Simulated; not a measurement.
`C#CCCC` → `CC=C1CC1`  (isomerisation)

Isolated molecules relaxed with PBE0-D4/def2-TZVP; ΔE leaves out vibrations. CCSD(T)/CBS adds triple-zeta CCSD(T) − MP2 to the extrapolated MP2 energy (def2 sets, frozen cores). Functionals use def2-TZVPP. B3LYP here is the variant with VWN-RPA as its local correlation; programs differ in this. Each species was taken in one conformer, which may not be the lowest.

(1) Is it downhill or uphill in electronic energy at CCSD(T)/CBS, and by how much? (Best estimate.)

(2) What do these levels give: PBE-D4, B3LYP-D4, ωB97X-V, ωB97M-V, B2PLYP, r2SCAN, B3LYP, CCSD(T)/def2-TZVPP, HF/def2-QZVPP, SCS-MP2/def2-QZVPP, HF/CBS(def2), MP2/CBS(def2)? (Estimate.)

Largest T1 diagnostic among the species: 0.010.

## Answers

(1) The program gave: Uphill: ΔE = +0.19 eV.

(2) The calculation gave: PBE-D4 -0.14, B3LYP-D4 0.07, ωB97X-V -0.02, ωB97M-V 0.06, B2PLYP 0.17, r2SCAN -0.06, B3LYP 0.08, CCSD(T)/def2-TZVPP 0.18, HF/def2-QZVPP 0.28, SCS-MP2/def2-QZVPP 0.26, HF/CBS(def2) 0.28, MP2/CBS(def2) 0.21 eV.

In def2-TZVPP, CCSD(T) changes the Hartree–Fock value by −0.10 eV (the triples alone add −0.01 eV) and MP2 changes it by −0.08 eV.

Wall times of runs on species here (13 atoms): PBE0-D4/def2-TZVPP single point (2 runs), 1.4 to 2.7 s each; PBE0-D4/def2-TZVP vibrational analysis, 2.6 min. They ran on 4 threads of Arm Neoverse V1 or Intel Xeon 6975P-C. The hosts were shared, and the program was a development build.
